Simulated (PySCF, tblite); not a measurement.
**C3H6F2, a small molecule taken as a stand-in for a surface group (C site with back bonds C, C, F): NMR shifts, core binding energies, electronic excitations and spin-spin couplings**

Aim: the NMR shifts, core binding energies, electronic excitations and spin-spin couplings of `CC(C)(F)F`.

Programs: tblite 0.8.0 and PySCF 2.14.0. All values are calculated, for the isolated system unless a continuum is named. Atoms count from 0, parts from 1.

### Step 1. The system as given

11 atoms, charge 0, multiplicity 1; geometry: distance geometry start.

### Step 2. Relaxing the cluster with GFN2-xTB

What the job is given:

```
{"job": {"kind": "relax", "xc": "GFN2-xTB", "basis": "xTB"}, "charge": 0, "multiplicity": 1}
C     -0.099763     0.669117    -0.090556
C      1.206301    -0.031288     0.142243
C     -1.125636    -0.467515    -0.155421
F     -0.098124     1.429226    -1.215745
F     -0.386614     1.416593     1.035704
H      1.355751    -0.035543     1.250246
H      2.044538     0.434818    -0.398060
H      1.117458    -1.078430    -0.227681
H     -1.982435    -0.231814    -0.785917
H     -1.419396    -0.653864     0.919393
H     -0.619242    -1.394703    -0.487782
```

Level: GFN2-xTB geometry optimisation, gas phase.

Started as:

```bash
$ OMP_NUM_THREADS=1 python cluster_run.py task.json out
```

One launch serves the whole session: the jobs run in the order shown.

The program printed:

```text
step      E/eV     max force
  0    -515.39920    1.520
  1    -515.53263    0.909
  2    -515.62040    0.641
  3    -515.66276    0.633
  4    -515.72011    0.595
  5    -515.74944    0.747
  6    -515.78737    0.615
  7    -515.80647    0.420
  8    -515.82388    0.379
  9    -515.84004    0.450
 10    -515.85501    0.424
 11    -515.86513    0.250
 12    -515.87099    0.174
 13    -515.87506    0.146
 14    -515.87799    0.158
 15    -515.87961    0.106
 16    -515.88072    0.087
 17    -515.88199    0.104
 18    -515.88354    0.111
 19    -515.88529    0.146
 20    -515.88750    0.186
 21    -515.89119    0.207
 22    -515.89866    0.336
 23    -515.90823    0.486
 24    -515.91771    0.328
 25    -515.93124    0.226
 26    -515.93535    0.327
 27    -515.94151    0.297
 28    -515.94689    0.176
 29    -515.95056    0.099
 30    -515.95174    0.102
 31    -515.95464    0.095
 32    -515.95622    0.086
 33    -515.95716    0.074
 34    -515.95768    0.052
 35    -515.95821    0.051
 36    -515.95857    0.034
 37    -515.95871    0.017
 38    -515.95875    0.017
 39    -515.95878    0.016
 40    -515.95883    0.014
 41    -515.95886    0.010
 42    -515.95888    0.010
 43    -515.95889    0.009
 44    -515.95890    0.008
 45    -515.95892    0.008
 46    -515.95895    0.012
 47    -515.95899    0.018
 48    -515.95903    0.024
 49    -515.95909    0.029
 50    -515.95917    0.032
 51    -515.95929    0.035
 52    -515.95944    0.034
 53    -515.95957    0.031
 54    -515.95967    0.029
 55    -515.95975    0.021
 56    -515.95982    0.016
 57    -515.95987    0.014
 58    -515.95990    0.013
 59    -515.95992    0.010
 60    -515.95993    0.005
```

The steps of the relaxation:

| step | energy from step 0 (eV) | largest force (eV/Å) |
| --- | --- | --- |
| 0 | 0.0000 | 1.5205 |
| 2 | -0.2212 | 0.6415 |
| 4 | -0.3209 | 0.5947 |
| 6 | -0.3882 | 0.6149 |
| 8 | -0.4247 | 0.3789 |
| 10 | -0.4558 | 0.4233 |
| 12 | -0.4718 | 0.1733 |
| 14 | -0.4788 | 0.1581 |
| 16 | -0.4815 | 0.0864 |
| 18 | -0.4843 | 0.1109 |
| 20 | -0.4883 | 0.1857 |
| 22 | -0.4995 | 0.3351 |
| 24 | -0.5185 | 0.3278 |
| 26 | -0.5362 | 0.3270 |
| 28 | -0.5477 | 0.1762 |
| 30 | -0.5525 | 0.1026 |
| 32 | -0.5570 | 0.0852 |
| 34 | -0.5585 | 0.0528 |
| 36 | -0.5594 | 0.0343 |
| 38 | -0.5596 | 0.0171 |
| 40 | -0.5596 | 0.0136 |
| 42 | -0.5597 | 0.0101 |
| 44 | -0.5597 | 0.0081 |
| 46 | -0.5598 | 0.0123 |
| 48 | -0.5598 | 0.0245 |
| 50 | -0.5600 | 0.0321 |
| 52 | -0.5602 | 0.0336 |
| 54 | -0.5605 | 0.0283 |
| 56 | -0.5606 | 0.0157 |
| 58 | -0.5607 | 0.0124 |
| 60 | -0.5607 | 0.0055 |

Distances of close pairs at the start and the end, largest changes first:

| bond | before (Å) | after (Å) | change (Å) |
| --- | --- | --- | --- |
| C2–H9 | 1.130 | 1.086 | -0.044 |
| C1–H5 | 1.118 | 1.086 | -0.032 |
| C1–H7 | 1.114 | 1.086 | -0.028 |
| C2–H10 | 1.108 | 1.086 | -0.022 |
| C0–C1 | 1.500 | 1.518 | +0.018 |
| C0–C2 | 1.532 | 1.518 | -0.014 |
| C1–H6 | 1.101 | 1.088 | -0.013 |
| C0–F4 | 1.382 | 1.370 | -0.012 |

### Step 3. Relaxing the molecule at PBE0-D3(BJ)/def2-SVP

What the job is given:

```
{"job": {"xc": "PBE0", "basis": "def2-SVP", "d3": "d3bj", "grid": 2, "kind": "geom", "shake": 0.01}, "charge": 0, "multiplicity": 1}
C     -0.054161     0.489783    -0.161425
C      1.282635    -0.033932     0.220418
C     -1.234436    -0.484215    -0.067180
F      0.014018     1.006263    -1.447416
F     -0.362566     1.605888     0.592405
H      1.263275    -0.356703     1.253936
H      2.044073     0.752299     0.113844
H      1.560335    -0.855993    -0.431367
H     -2.145237     0.005519    -0.334209
H     -1.303170    -0.828991     0.977596
H     -1.032077    -1.328419    -0.706301
```

The program printed:

```text
step   0  E = -317.06244236  max force = 0.033794
step   1  E = -317.05619903  max force = 0.018332
step   2  E = -317.06317643  max force = 0.016203
step   3  E = -317.06571247  max force = 0.002722
step   4  E = -317.06585453  max force = 0.001441
step   5  E = -317.06587460  max force = 0.000319
step   6  E = -317.06588001  max force = 0.000258
optimisation converged
```

It took 49 s on 1 thread of Intel Xeon Platinum 8259CL at 2.50GHz, shared host; peak memory 0.55 GiB.

Relaxation path: (the energy doesn't fall at every step)

```
step  energy from step 0 (eV)  largest force component (eV/Å)
   0                   0.0000                          1.7378
   1                   0.1699                          0.9427
   2                  -0.0200                          0.8332
   3                  -0.0890                          0.1400
   4                  -0.0928                          0.0741
   5                  -0.0934                          0.0164
   6                  -0.0935                          0.0133
```

Distances of close pairs at the start and the end, largest changes first:

| bond | before (Å) | after (Å) | change (Å) |
| --- | --- | --- | --- |
| C2–H8 | 1.068 | 1.098 | +0.030 |
| C0–C2 | 1.533 | 1.508 | -0.025 |
| C0–F3 | 1.388 | 1.365 | -0.023 |
| C0–C1 | 1.486 | 1.508 | +0.022 |
| C2–H10 | 1.078 | 1.098 | +0.020 |
| C0–F4 | 1.382 | 1.365 | -0.017 |
| C1–H5 | 1.083 | 1.098 | +0.015 |
| C1–H7 | 1.085 | 1.098 | +0.013 |

The final coordinates are the input of the step that follows.

```csv
at the end point,value
point group (found at 0.08 Å tolerance),C2v
"rotational constants (GHz, main isotopes)","5.198, 4.863, 4.844"
dipole moment (D),2.20
```

### Step 4. NMR shieldings: PBE0/pcSseg-2

What the job is given:

```
{"job": {"kind": "nmr", "xc": "PBE0", "basis": "pcSseg-2"}, "charge": 0, "multiplicity": 1}
C     -0.519857     0.061212    -0.102850
C      0.487579     1.153737    -0.358103
C      0.030844    -1.224688     0.459873
F     -1.166511    -0.216836    -1.272233
F     -1.471614     0.537711     0.751393
H      1.004842     1.422338     0.572660
H     -0.037848     2.038259    -0.743496
H      1.226102     0.824600    -1.101311
H     -0.797563    -1.929763     0.612450
H      0.526620    -1.039735     1.422293
H      0.754724    -1.667099    -0.237697
```

Level: GIAO PBE0/pcSseg-2 NMR shielding, non-relativistic, gas phase.

The program printed:

```text
coarse grid: 9152 points
cycle   1  E = -317.3401492487  dE =  4.440e-01  |g| = 7.305e-01  |ddm| = 2.009e+00
cycle   2  E = -317.2725852535  dE =  6.756e-02  |g| = 1.022e+00  |ddm| = 7.573e-01
cycle   3  E = -317.4292801758  dE = -1.567e-01  |g| = 8.377e-02  |ddm| = 4.352e-01
cycle   4  E = -317.4305782585  dE = -1.298e-03  |g| = 2.822e-02  |ddm| = 5.902e-02
cycle   5  E = -317.4307510984  dE = -1.728e-04  |g| = 3.085e-03  |ddm| = 1.859e-02
cycle   6  E = -317.4307527249  dE = -1.626e-06  |g| = 9.189e-04  |ddm| = 2.468e-03
final grid: 89064 points
cycle   7  E = -317.4314548253  dE = -9.879e-05  |g| = 7.077e-03  |ddm| = 3.368e-02
cycle   8  E = -317.4314485370  dE =  6.288e-06  |g| = 9.437e-03  |ddm| = 8.418e-03
cycle   9  E = -317.4314652496  dE = -1.671e-05  |g| = 9.200e-04  |ddm| = 4.585e-03
cycle  10  E = -317.4314653652  dE = -1.156e-07  |g| = 3.411e-04  |ddm| = 6.149e-04
cycle  11  E = -317.4314653852  dE = -2.007e-08  |g| = 3.013e-05  |ddm| = 1.808e-04
cycle  12  E = -317.4314653854  dE = -1.468e-10  |g| = 7.942e-06  |ddm| = 2.578e-05
converged SCF energy = -317.4314653854

GIAO shielding tensors (ppm)
atom      isotropic    diamagn.    paramagn.     s11        s22        s33       span
  0 C       55.694     236.988    -181.294     42.615     49.831     74.635     32.020
  1 C      157.710     244.958     -87.248    141.608    145.984    185.540     43.931
  2 C      157.720     244.962     -87.242    141.579    146.027    185.553     43.975
  3 F      279.382     469.780    -190.399    177.441    326.510    334.193    156.752
  4 F      279.034     469.756    -190.723    179.784    323.242    334.075    154.292
  5 H       29.917      30.374      -0.457     26.529     28.171     35.052      8.524
  6 H       29.608      29.137       0.471     26.390     27.698     34.735      8.345
  7 H       29.910      30.336      -0.426     26.568     28.103     35.060      8.492
  8 H       29.609      29.126       0.483     26.388     27.694     34.744      8.357
  9 H       29.919      30.367      -0.448     26.539     28.160     35.058      8.519
 10 H       29.908      30.336      -0.428     26.562     28.113     35.049      8.487
```

Run time: 39 s. Hardware: 1 thread of Intel Xeon Platinum 8259CL at 2.50GHz, shared host; peak memory 1.1 GiB.

The references, computed at this level on geometries of the same kind, shield at (ppm): ¹H TMS 31.25, ¹³C TMS 184.1, ¹⁹F CFCl3 175.8. Their shielding less the atom's gives the shift. The references are single molecules in the gas phase, so shifts against H2O, NH3, PH3, H3PO4 or CFCl3 are not on the usual liquid scales and can be off by tens of ppm. Atoms listed in one row are averaged.

```
          atoms                       environment  σ (ppm)  δ (ppm)
             C0         carbon bonded to 2 C, 2 F     55.7    128.4
         C1, C2           carbon bonded to C, 3 H    157.7     26.4
         H6, H8  hydrogen on a carbon bonded to C    29.61     1.64
H5, H7, H9, H10  hydrogen on a carbon bonded to C    29.91     1.33
         F3, F4              fluorine bonded to C    279.2   -103.4
```

The run also stored atomic charges by several schemes (e):

| atoms | Mulliken | IAO | Hirshfeld | ESP fit |
| --- | --- | --- | --- | --- |
| C0 | 0.48 | 0.59 | 0.18 | 0.81 |
| C1, C2 | -0.08 | -0.46 | -0.14 | -0.69 |
| F3, F4 | -0.28 | -0.32 | -0.11 | -0.29 |

Mayer bond orders: C0–C1 0.99, C0–C2 0.99, C0–F3 0.94, C0–F4 0.94.

### Step 5. Core-electron binding energies: SCAN, X2C

Settings changed since step 4:

```diff
@@ -1,2 +1,2 @@
-{"job": {"kind": "nmr", "xc": "PBE0", "basis": "pcSseg-2"}, "charge": 0, "multiplicity": 1}
+{"job": {"kind": "xps", "holes": 5}, "charge": 0, "multiplicity": 1}
 C     -0.519857     0.061212    -0.102850
```

Method: delta-SCF UKS SCAN, pcX-2 on the ionised atom, pcseg-1 elsewhere, spin-free X2C.

The program printed:

```text
ground state, core basis on atom 0 (C), 131 functions
  cycle   1  E = -317.62012932  |g| = 6.89e-01
  cycle   2  E = -317.51664431  |g| = 1.05e+00
  cycle   3  E = -317.70538251  |g| = 1.32e-01
  cycle   4  E = -317.70898198  |g| = 2.90e-02
  cycle   5  E = -317.70916065  |g| = 4.68e-03
  cycle   6  E = -317.70916347  |g| = 3.04e-03
  cycle   7  E = -317.70916391  |g| = 4.79e-04
  E(ground) = -317.70722817 Eh
hole in C 1s of atom 0
  cycle   1  E = -306.30472273  |g| = 1.50e+00
  cycle   2  E = -305.02553389  |g| = 2.33e+00
  cycle   3  E = -306.76986172  |g| = 4.92e-01
  cycle   4  E = -306.82674532  |g| = 2.61e-01
  cycle   5  E = -306.84760910  |g| = 5.31e-02
  cycle   6  E = -306.84867771  |g| = 1.40e-02
  cycle   7  E = -306.84877712  |g| = 5.32e-03
  cycle   8  E = -306.84879663  |g| = 1.56e-03
  cycle   9  E = -306.84880027  |g| = 6.87e-04
  cycle  10  E = -306.84880018  |g| = 6.55e-04
  cycle  11  E = -306.84880062  |g| = 9.42e-05
  E(ion) = -306.84811263 Eh   <S^2> = 0.7724   hole on atom = 1.000   binding energy = 295.492 eV
ground state, core basis on atom 1 (C), 131 functions
  cycle   1  E = -317.69945357  |g| = 5.89e-02
  cycle   2  E = -317.69942272  |g| = 2.31e-02
  cycle   3  E = -317.69944732  |g| = 2.10e-02
  cycle   4  E = -317.69954700  |g| = 3.91e-03
  cycle   5  E = -317.69954787  |g| = 5.55e-04
  cycle   6  E = -317.69954903  |g| = 6.84e-05
  E(ground) = -317.69779894 Eh
hole in C 1s of atom 1
  cycle   1  E = -306.44597886  |g| = 1.50e+00
  cycle   2  E = -305.91948748  |g| = 1.73e+00
  cycle   3  E = -306.94650277  |g| = 3.67e-01
  cycle   4  E = -306.97541977  |g| = 2.45e-01
  cycle   5  E = -306.99384048  |g| = 3.93e-02
  cycle   6  E = -306.99427186  |g| = 1.29e-02
  cycle   7  E = -306.99434992  |g| = 5.08e-03
  cycle   8  E = -306.99436621  |g| = 1.28e-03
  cycle   9  E = -306.99436841  |g| = 8.44e-04
  cycle  10  E = -306.99436894  |g| = 4.21e-04
  E(ion) = -306.99263101 Eh   <S^2> = 0.7676   hole on atom = 1.000   binding energy = 291.302 eV
ground state, core basis on atom 3 (F), 131 functions
  cycle   1  E = -317.74346099  |g| = 1.16e-01
  cycle   2  E = -317.74330074  |g| = 4.67e-02
  cycle   3  E = -317.74317210  |g| = 5.67e-02
  cycle   4  E = -317.74359114  |g| = 4.87e-03
  cycle   5  E = -317.74359581  |g| = 7.23e-04
  cycle   6  E = -317.74359511  |g| = 2.34e-04
  E(ground) = -317.74440557 Eh
hole in F 1s of atom 3
  cycle   1  E = -291.39135933  |g| = 2.58e+00
  cycle   2  E = -291.22560732  |g| = 2.20e+00
  cycle   3  E = -292.19498767  |g| = 5.01e-01
  cycle   4  E = -292.21830944  |g| = 4.23e-01
  cycle   5  E = -292.27710269  |g| = 5.21e-02
  cycle   6  E = -292.27788597  |g| = 2.49e-02
  cycle   7  E = -292.27817602  |g| = 3.36e-03
  cycle   8  E = -292.27817950  |g| = 1.03e-03
  cycle   9  E = -292.27818031  |g| = 3.60e-04
  E(ion) = -292.28500133 Eh   <S^2> = 0.7569   hole on atom = 1.000   binding energy = 692.786 eV
```

Run time: 19 s. Hardware: 1 thread of Intel Xeon Platinum 8259CL at 2.50GHz, shared host; peak memory 0.49 GiB.

The holes in one table. −ε is the ground-state orbital energy:

```
     hole  stands for                environment  ΔSCF (eV)  −ε (eV)   ⟨S²⟩
C1s on C0          C0  carbon bonded to 2 C, 2 F     295.49    278.0  0.772
C1s on C1      C1, C2    carbon bonded to C, 3 H     291.30    273.9  0.768
F1s on F3      F3, F4       fluorine bonded to C     692.79    666.7  0.757
```

Each hole run stands for the others of its class of like atoms.

### Step 6. Ultraviolet spectrum: CAM-B3LYP/def2-SVPD

Settings changed since step 5:

```diff
@@ -1,2 +1,2 @@
-{"job": {"kind": "xps", "holes": 5}, "charge": 0, "multiplicity": 1}
+{"job": {"kind": "uv", "xc": "CAM-B3LYP", "basis": "def2-SVPD", "nstates": 6, "ntriplets": 2, "ip": true}, "charge": 0, "multiplicity": 1}
 C     -0.519857     0.061212    -0.102850
```

Level: TDDFT CAM-B3LYP/def2-SVPD, vertical, gas phase, core orbitals frozen in the response.

The program printed:

```text
coarse grid: 9152 points
cycle   1  E = -317.1637219616  dE =  5.019e-01  |g| = 6.999e-01  |ddm| = 3.927e+00
cycle   2  E = -317.1395656577  dE =  2.416e-02  |g| = 8.555e-01  |ddm| = 1.316e+00
cycle   3  E = -317.2542658234  dE = -1.147e-01  |g| = 5.896e-02  |ddm| = 6.999e-01
cycle   4  E = -317.2548581202  dE = -5.923e-04  |g| = 2.223e-02  |ddm| = 1.037e-01
cycle   5  E = -317.2549690050  dE = -1.109e-04  |g| = 3.167e-03  |ddm| = 2.931e-02
cycle   6  E = -317.2549715174  dE = -2.512e-06  |g| = 4.001e-04  |ddm| = 6.106e-03
final grid: 89064 points
cycle   7  E = -317.3030242750  dE = -2.509e-05  |g| = 4.759e-03  |ddm| = 4.098e-02
cycle   8  E = -317.3030229042  dE =  1.371e-06  |g| = 5.771e-03  |ddm| = 9.128e-03
cycle   9  E = -317.3030283523  dE = -5.448e-06  |g| = 3.004e-04  |ddm| = 4.159e-03
cycle  10  E = -317.3030283684  dE = -1.610e-08  |g| = 1.347e-04  |ddm| = 5.146e-04
cycle  11  E = -317.3030283726  dE = -4.227e-09  |g| = 1.110e-05  |ddm| = 2.036e-04
cycle  12  E = -317.3030283726  dE = -3.570e-11  |g| = 3.604e-06  |ddm| = 3.169e-05
converged SCF energy = -317.3030283726

Static polarisability (au): isotropic 40.467, principal 38.962 39.616 42.824

Singlet excitations
state   eV       nm        f      main configurations
  1   9.3162    133.1   0.03727   H->L 0.95
  2  10.4674    118.4   0.00000   H->L+3 0.72, H->L+5 0.15
  3  10.5215    117.8   0.00059   H-2->L 0.84
  4  10.5361    117.7   0.03061   H-1->L 0.80, H->L+2 0.10
  5  10.5483    117.5   0.00825   H->L+1 0.90
  6  10.7123    115.7   0.04042   H-3->L 0.86

Triplet excitations (Tamm-Dancoff, eV): 9.1643 10.0182
Vertical ionisation energy (delta-SCF) = 12.1435 eV
```

It took 38 s on 1 thread of Intel Xeon Platinum 8259CL at 2.50GHz, shared host; peak memory 0.79 GiB.

The orbitals next to the gap, with their largest atomic shares:

| orbital | eV | atoms |
| --- | --- | --- |
| HOMO−3 | -12.56 | F4 36 %, F3 35 %, C1 9 % |
| HOMO−2 | -12.52 | C2 20 %, C1 17 %, F3 16 % |
| HOMO−1 | -12.50 | C1 25 %, C2 24 %, H6 14 % |
| HOMO | -11.11 | F3 20 %, F4 20 %, C0 20 % |
| LUMO | 1.23 | C1 21 %, C2 21 %, H5 9 % |
| LUMO+1 | 2.20 | C2 16 %, C1 16 %, H8 11 % |
| LUMO+2 | 2.71 | F4 22 %, F3 22 %, C0 12 % |

With each of the 6 states as a Gaussian band of 0.4 eV half-width at 1/e, the curve within the window shown has maxima at 133 nm (ε 1,500), 117 nm (ε 3,100) L/(mol cm). Beyond the last state computed it falls off for lack of states. The curve at chosen wavelengths:

(nm, ε (L/mol/cm)): (113, 1325), (114, 1922), (115, 2495), (116, 2915), (118, 2968), (119, 2612), (120, 2112), (121, 1576), (122, 1095), (123, 721), (125, 351), (126, 338), (127, 420), (128, 578), (129, 789), (130, 1021), (132, 1407), (133, 1498), (134, 1498), (135, 1410), (136, 1254), (137, 1056), (139, 642), (140, 465), (141, 322), (142, 213)

Further results of this job:

| property | computed |
| --- | --- |
| dipole moment (D) | 2.45 |
| polarisability (Å³) | 6.00 |
| HOMO–LUMO gap (eV) | 12.34 |
| −ε(HOMO) (eV) | 11.11 |

[end of part 1 of 2]
